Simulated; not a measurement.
# GeH, doublet: the ladder up to UCCSDT(Q)

Geometry: a point of a stretch scan, not a stationary point.

```yaml
atoms:
  - { symbol: Ge, position_ang: [0.0000, 0.0000, 0.0000] }
  - { symbol: H, position_ang: [0.0000, 0.0000, 1.9460] }
```

Basis cc-pVQZ. Only valence electrons are correlated (noble-gas cores and the filled d shells of p-block atoms frozen), which leaves 5 electrons in 84 orbitals. Prefix R: restricted or restricted open-shell reference; prefix U: unrestricted. Active spaces: pair = (3e, 3o) about the gap; valence = (5e, 5o) chosen from the atoms' valence shells. No spin–orbit coupling is included, and no scalar relativity.

Full CI isn't at hand for all of this; UCCSDT(Q) serves as the reference, and is uncertain by the last step of the cluster series or more. The frozen core follows each run's orbitals, which can shift R against U totals by a few meV for light atoms and by up to 0.1 eV past Ca.

The UHF ⟨S²⟩ is 0.767 and the T1 diagnostic (RCCSD) is 0.0240. The largest doubles amplitude (RCCSD) is 0.090. The T1 diagnostic (UCCSD) is 0.0191.

```tsv
level	E − E(UCCSDT(Q)) (meV)	wall time
UHF	2921	–
UMP2	696	–
UCCSD	111	–
UCCSD(T)	22	11 s
UCCSDT	3	–
```

Run but not shown, since their state, orbitals or frozen core can't be matched to the reference's or they repeat it: RHF, RMP2, RCCSD, RCCSD(T), BCCD(T), RCCSDT, RCCSDT(Q), CASSCF (pair space), NEVPT2 (pair space), CASSCF (valence space), NEVPT2 (valence space), NEVPT4(SD) (valence space), MRCISD (valence space), MRCISD+Q (valence space).

Times hold each run's SCF and search for its determinant on a shared host, so for small cases they say little of a method's own cost; they ran on 1 thread of AMD EPYC 7R13.

Natural occupations of CASSCF (valence space) about the gap: 1.965 1.923 1.000 0.064 0.047; effectively unpaired electrons, Σ n²(2−n)², 1.05.
